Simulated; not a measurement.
Nudged elastic band run: AlH2OSi

Input:

```yaml
crystal:
  periodic: [false, false, false]
  atoms:
    - { symbol: O, position_ang: [-0.664791, -1.836096, 0.745874] }
    - { symbol: Si, position_ang: [-0.734688, -0.520312, 0.001697] }
    - { symbol: Al, position_ang: [0.948112, 1.243363, 0.506621] }
    - { symbol: H, position_ang: [-1.848682, -0.201567, -0.934323] }
    - { symbol: H, position_ang: [2.300049, 1.314612, -0.319868] }
magnetization:
  spin_polarized: true
  initial_magnetization: 1
basis:
  gaussian: { orbitals: def2-SVP }
hamiltonian:
  xc: hf
neb:
  order_check: false
  images: 5
  f_tol: 0.05
  max_iterations: 60
  initial_path: linear
  final_atoms:
    - { symbol: O, position_ang: [-0.21559094, -0.8435771, 0.46958138] }
    - { symbol: Si, position_ang: [-0.57566943, -2.24297188, 1.24596632] }
    - { symbol: Al, position_ang: [0.15537249, 0.60529951, -0.33624805] }
    - { symbol: H, position_ang: [-0.96353369, 1.27850683, -1.21107094] }
    - { symbol: H, position_ang: [1.59942156, 1.20274264, -0.16822771] }
```

Run as:

```bash
$ dft run input.yaml --threads 1 --pin off --max-ram 2048MiB --backend cpu --events-out ev --progress --plain --runs-dir out
```

Output, in part (warnings, iteration lines, the closing report on the highest movable image, with atoms numbered from 0):

```
NEB end point (image 0): max|allowed force component| = 4.841e-3 eV/Å (the criterion of neb.relax_end_points is 1.000e-2)
NEB end point (image 6): max|allowed force component| = 8.442e-4 eV/Å (the criterion of neb.relax_end_points is 1.000e-2)
NEB iter   1: max|band force component| = 3.020e0 eV/Å  barrier→ = 2.4524 eV  barrier← = 4.9824 eV  Δτ_max = 0.2000 Å  (2855 SCF iters)
NEB iter   2: max|band force component| = 1.941e0 eV/Å  barrier→ = 2.1270 eV  barrier← = 4.6570 eV  Δτ_max = 0.2000 Å  (428 SCF iters)
NEB iter   3: max|band force component| = 1.947e0 eV/Å  barrier→ = 1.6463 eV  barrier← = 4.1763 eV  Δτ_max = 0.2000 Å  (371 SCF iters)
NEB iter   4: max|band force component| = 3.238e0 eV/Å  barrier→ = 1.2362 eV  barrier← = 3.7662 eV  Δτ_max = 0.0997 Å  (296 SCF iters)
NEB iter   5: max|band force component| = 3.093e0 eV/Å  barrier→ = 1.1383 eV  barrier← = 3.6683 eV  Δτ_max = 0.0981 Å  (337 SCF iters)
NEB iter   6: max|band force component| = 1.965e0 eV/Å  barrier→ = 1.0593 eV  barrier← = 3.5893 eV  Δτ_max = 0.1981 Å  (308 SCF iters)
NEB iter   7: max|band force component| = 1.903e0 eV/Å  barrier→ = 0.8744 eV  barrier← = 3.4044 eV  Δτ_max = 0.1012 Å  (383 SCF iters)
NEB iter   8: max|band force component| = 4.220e0 eV/Å  barrier→ = 0.4593 eV  barrier← = 2.9893 eV  Δτ_max = 0.0505 Å  (317 SCF iters)
NEB iter   9: max|band force component| = 3.597e0 eV/Å  barrier→ = 0.4495 eV  barrier← = 2.9795 eV  Δτ_max = 0.1008 Å  (292 SCF iters)
NEB iter  10: max|band force component| = 1.586e0 eV/Å  barrier→ = 0.3986 eV  barrier← = 2.9286 eV  Δτ_max = 0.2000 Å  (367 SCF iters)
NEB iter  11: max|band force component| = 7.853e0 eV/Å  barrier→ = 0.7435 eV  barrier← = 3.2735 eV  Δτ_max = 0.1013 Å  (241 SCF iters)
NEB iter  12: max|band force component| = 1.483e0 eV/Å  barrier→ = 0.1722 eV  barrier← = 2.7022 eV  Δτ_max = 0.2000 Å  (261 SCF iters)
NEB iter  13: max|band force component| = 1.185e0 eV/Å  barrier→ = 0.0456 eV  barrier← = 2.5756 eV  Δτ_max = 0.2000 Å  (231 SCF iters)
NEB iter  14: max|band force component| = 3.759e0 eV/Å  barrier→ = 0.0000 eV  barrier← = 2.5300 eV  Δτ_max = 0.1004 Å  (287 SCF iters)
NEB iter  15: max|band force component| = 3.261e0 eV/Å  barrier→ = 0.0000 eV  barrier← = 2.5300 eV  Δτ_max = 0.1000 Å  (280 SCF iters)
NEB iter  16: max|band force component| = 2.477e0 eV/Å  barrier→ = 0.0000 eV  barrier← = 2.5300 eV  Δτ_max = 0.2000 Å  (220 SCF iters)
NEB iter  17: max|band force component| = 1.130e0 eV/Å  barrier→ = 0.0000 eV  barrier← = 2.5300 eV  Δτ_max = 0.2000 Å  (212 SCF iters)
NEB iter  18: max|band force component| = 2.319e0 eV/Å  barrier→ = 0.0000 eV  barrier← = 2.5300 eV  Δτ_max = 0.1001 Å  (248 SCF iters)
NEB iter  19: max|band force component| = 5.023e-1 eV/Å  barrier→ = 0.0000 eV  barrier← = 2.5300 eV  Δτ_max = 0.2000 Å  (240 SCF iters)
NEB iter  20: max|band force component| = 1.079e0 eV/Å  barrier→ = 0.0000 eV  barrier← = 2.5300 eV  Δτ_max = 0.0992 Å  (264 SCF iters)
NEB iter  21: max|band force component| = 6.029e-1 eV/Å  barrier→ = 0.0000 eV  barrier← = 2.5300 eV  Δτ_max = 0.0987 Å  (210 SCF iters)
NEB iter  22: max|band force component| = 7.688e-1 eV/Å  barrier→ = -0.1719 eV  barrier← = 2.3581 eV  CI = image 1  Δτ_max = 0.1002 Å  (244 SCF iters)
NEB iter  23: max|band force component| = 6.085e-1 eV/Å  barrier→ = -0.0112 eV  barrier← = 2.5188 eV  CI = image 1  Δτ_max = 0.2000 Å  (220 SCF iters)
NEB iter  24: max|band force component| = 1.321e0 eV/Å  barrier→ = 0.1245 eV  barrier← = 2.6545 eV  CI = image 1  Δτ_max = 0.1018 Å  (302 SCF iters)
NEB iter  25: max|band force component| = 7.345e-1 eV/Å  barrier→ = 0.1178 eV  barrier← = 2.6478 eV  CI = image 1  Δτ_max = 0.2000 Å  (250 SCF iters)
NEB iter  26: max|band force component| = 7.301e-1 eV/Å  barrier→ = 0.1160 eV  barrier← = 2.6460 eV  CI = image 1  Δτ_max = 0.1968 Å  (267 SCF iters)
NEB iter  27: max|band force component| = 7.142e-1 eV/Å  barrier→ = 0.1160 eV  barrier← = 2.6460 eV  CI = image 1  Δτ_max = 0.0820 Å  (254 SCF iters)
NEB iter  28: max|band force component| = 2.026e-1 eV/Å  barrier→ = 0.1160 eV  barrier← = 2.6460 eV  CI = image 1  Δτ_max = 0.0165 Å  (240 SCF iters)
NEB iter  29: max|band force component| = 8.369e-2 eV/Å  barrier→ = 0.1160 eV  barrier← = 2.6460 eV  CI = image 1  Δτ_max = 0.0175 Å  (225 SCF iters)
NEB iter  30: max|band force component| = 3.754e-2 eV/Å  barrier→ = 0.1160 eV  barrier← = 2.6460 eV  CI = image 1  Δτ_max = 0.0000 Å  (1174 SCF iters)
Total energy: -16505.85416868 eV, -606.5789526294 hartree
Atom 0 at    -0.285512    -1.350564     0.805933 Å, force    -0.001344     0.001515    -0.001421 eV/Å
Atom 1 at    -0.881551    -0.261746    -0.080101 Å, force     0.001616    -0.000732     0.001332 eV/Å
Atom 2 at     1.036042     1.113230     0.411671 Å, force    -0.000073    -0.000537    -0.000318 eV/Å
Atom 3 at    -2.223471    -0.336569    -0.714763 Å, force     0.000221    -0.000395     0.000237 eV/Å
Atom 4 at     2.354491     0.835649    -0.422739 Å, force    -0.000420     0.000149     0.000171 eV/Å
Dipole moment:    -0.198608     0.761828    -0.359692 e Å
```

The forces met the threshold. The profile has 2 maxima (images 1, 4) with wells between them (image 3): this band takes more than one step, which may be the mechanism or a detour left from its start path. Neighbouring images differ by up to 1.7 eV, so the band resolves the path poorly. The order of the stationary point at the top wasn't checked.

Final band (atoms are numbered from 1 in the order of the input):

```csv
image,path coordinate (Å),energy (eV),Si2–Al3 (Å),Si2–H4 (Å),O1–Al3 (Å)
0,0.00,0.000,2.49,1.49,3.48
1,0.83,0.116,2.41,1.49,2.82
2,2.26,-1.558,2.82,1.50,1.75
3,3.70,-1.953,3.31,1.52,1.70
4,5.13,-1.787,3.04,1.56,1.73
5,6.56,-1.862,2.87,2.79,1.70
6,8.00,-2.530,3.34,4.31,1.70
```

Run time: 2.9 min on 1 thread of Arm Neoverse V1, with other jobs on the host, peak memory 0.13 GiB.
